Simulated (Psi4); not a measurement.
# CH5B (BH2Me) at BP86/def2-TZVPD (sweep point 6)

What is the vertical electron affinity of CH5B (BH2Me) at BP86/def2-TZVPD (sweep point 6)? 

Program for the calculation: Psi4 1.11.

4 further runs of the same task are left out: 4 set aside as unsound or not needed.

### 1 The structure to begin with

The species is CH5B (7 atoms), meant as a singlet with charge 0. As SMILES, `[H]B([H])C`. Geometry: relaxed at GFN2-xTB.

Bond lengths: B1–C4 1.565 Å, B1–H2 1.170 Å, B1–H3 1.170 Å, C4–H5 1.093 Å, C4–H6 1.087 Å, C4–H7 1.088 Å. Angles: B1–C4–H5 107.0°, B1–C4–H6 114.5°, B1–C4–H7 113.9°, H2–B1–C4 120.0°, H3–B1–C4 120.6°, H5–C4–H6 106.4°, H5–C4–H7 105.8°, H6–C4–H7 108.6°, H2–B1–H3 119.4°.

### 2 The energy at BP86/def2-TZVPD (sweep point 6)

The input, job.dat:

```
memory 1.6 GB

molecule molecule1 {
  0 1
  B      0.444840     0.781100     0.006260
  H      1.614940     0.782320     0.008990
  H     -0.129680     1.798100    -0.061390
  C     -0.337160    -0.573970     0.039720
  H     -0.405600    -0.929380    -0.991140
  H     -1.358290    -0.496260     0.405500
  H      0.170950    -1.361910     0.592050
  units angstrom
  symmetry c1
}

set {
  basis                def2-TZVPD
  puream               true
  scf_type             pk
  dft_radial_points    99
  dft_spherical_points 590
  d_convergence        1e-08
  e_convergence        1e-08
}

result, w = energy("bp86", return_wfn=True)
```

On the command line:

```bash
$ psi4 job.dat job.out -n 1
```

job.out:

```text
[...]
  Running in c1 symmetry.
[...]
  Nuclear repulsion =   31.931012594416508
[...]
  Multiplicity = 1
[...]
  Nalpha       = 8
  Nbeta        = 8
[...]
    Number of basis functions: 119
[...]
   @RKS iter   1:   -65.54535002095481   -2.27292e-01   7.47665e-03 DIIS/ADIIS
[...]
   @RKS iter  11:   -65.95344456537163   -2.14584e-12   1.15747e-09 DIIS
[...]
    Orbital Energies [Eh]
    ---------------------
    Doubly Occupied:
       1A     -9.874630     2A     -6.515956     3A     -0.640314
       4A     -0.438830     5A     -0.374241     6A     -0.365389
       7A     -0.297443     8A     -0.286340
[...]
  @RKS Final Energy:   -65.95344456537163
   => Energetics <=
    Nuclear Repulsion Energy =             31.9310125944165080
    One-Electron Energy =                -150.0288898615835933
    Two-Electron Energy =                  63.4865225325024767
    DFT Exchange-Correlation Energy =     -11.3420898307070104
    Empirical Dispersion Energy =           0.0000000000000000
    VV10 Nonlocal Energy =                  0.0000000000000000
    Total Energy =                        -65.9534445653716261
[...]
 Multipole Moments:
 ------------------------------------------------------------------------------------
     Multipole            Electronic (a.u.)      Nuclear  (a.u.)        Total (a.u.)
 ------------------------------------------------------------------------------------
 L = 1.  Multiply by 2.5417464519 to convert [e a0] to [Debye]
 Dipole X            :          0.5037761           -0.6240675           -0.1202913
 Dipole Y            :          0.9135134           -1.1391485           -0.2256351
 Dipole Z            :          0.0884080           -0.1155367           -0.0271287
 Magnitude           :                                                    0.2571326
[...]
```

It took 31 s on 1 thread of Intel Xeon Platinum 8259CL at 2.50GHz (Skylake/Cascade Lake), shared host; peak memory 0.73 GiB.

### 3 The doublet anion, same level

The input, calc.in:

```
memory 1600 MB

molecule molecule1 {
  -1 2
  B      0.444840     0.781100     0.006260
  H      1.614940     0.782320     0.008990
  H     -0.129680     1.798100    -0.061390
  C     -0.337160    -0.573970     0.039720
  H     -0.405600    -0.929380    -0.991140
  H     -1.358290    -0.496260     0.405500
  H      0.170950    -1.361910     0.592050
  symmetry c1
}

set {
  reference uks
  puream true
  scf_type pk
  dft_radial_points 99
  dft_spherical_points 590
  d_convergence 1e-08
  e_convergence 1e-08
  maxiter 150
}

e, wfn = energy('bp86/def2-TZVPD', return_wfn=True)
print_variables()
```

On the command line:

```bash
$ psi4 -i calc.in -o calc.out -n 1
```

calc.out:

```text
[...]
  Running in c1 symmetry.
[...]
  Nuclear repulsion =   31.931012594416508
[...]
  Multiplicity = 2
[...]
  Nalpha       = 9
  Nbeta        = 8
[...]
    Number of basis functions: 119
[...]
   @UKS iter   1:   -65.25956708697466    5.84912e-02   8.92666e-03 ADIIS/DIIS
[...]
   @UKS iter  16:   -65.93651624278891   -1.15676e-11   5.58287e-09 DIIS
[...]
   @S^2 Observed:                7.527026175E-01
[...]
    Orbital Energies [Eh]
    ---------------------
    Alpha Occupied:
       1A     -9.669679     2A     -6.240186     3A     -0.430580
       4A     -0.206412     5A     -0.168070     6A     -0.159765
       7A     -0.070141     8A     -0.054762     9A      0.114329
    Alpha Virtual:
      10A      0.129235    11A      0.153716    12A      0.205046
      13A      0.207718    14A      0.224331    15A      0.230366
      16A      0.234192    17A      0.240972    18A      0.269155
      19A      0.279269    20A      0.293910    21A      0.296448
      22A      0.307699    23A      0.329640    24A      0.331376
      25A      0.348660    26A      0.388693    27A      0.393731
[...]
  @UKS Final Energy:   -65.93651624278891
   => Energetics <=
    Nuclear Repulsion Energy =             31.9310125944165080
    One-Electron Energy =                -153.5980003251197843
    Two-Electron Energy =                  67.2669744833640380
    DFT Exchange-Correlation Energy =     -11.5365029954496627
    Empirical Dispersion Energy =           0.0000000000000000
    VV10 Nonlocal Energy =                  0.0000000000000000
    Total Energy =                        -65.9365162427889118
[...]
 Multipole Moments:
 ------------------------------------------------------------------------------------
     Multipole            Electronic (a.u.)      Nuclear  (a.u.)        Total (a.u.)
 ------------------------------------------------------------------------------------
 L = 1.  Multiply by 2.5417464519 to convert [e a0] to [Debye]
 Dipole X            :         -0.1561629           -0.6240675           -0.7802303
 Dipole Y            :         -0.2884852           -1.1391485           -1.4276337
 Dipole Z            :         -0.5234249           -0.1155367           -0.6389615
 Magnitude           :                                                    1.7479042
[...]
```

It took 60 s on 1 thread of Intel Xeon Platinum 8259CL at 2.50GHz (Skylake/Cascade Lake), shared host; peak memory 0.73 GiB.

### 4 Summary of results

Level: BP86/def2-TZVPD (sweep point 6).

| quantity | value |
| --- | --- |
| singlet CH5B: total energy | -65.95344 Eh |
| singlet CH5B: dipole moment | 0.65 D |
| singlet CH5B: HOMO energy | -7.79 eV |
| singlet CH5B: LUMO energy | -2.36 eV |
| singlet CH5B: HOMO–LUMO gap | 5.43 eV |
| doublet anion: total energy | -65.93652 Eh |
| doublet anion: HOMO energy (highest over α and β) | 3.11 eV |
| doublet anion: LUMO energy (lowest over α and β) | 3.52 eV |
| doublet anion: ⟨S²⟩ | 0.753 |
| vertical electron affinity (to the doublet anion) | -0.461 eV |

In words: The anion lies 0.46 eV (44.4 kJ/mol) above the neutral: the electron isn't bound at this level, and such a value depends on the basis. The HOMO (doublet anion) lies at positive energy, 3.11 eV, as semi-local functionals often give for anions; only total energies tell whether the electron is bound.
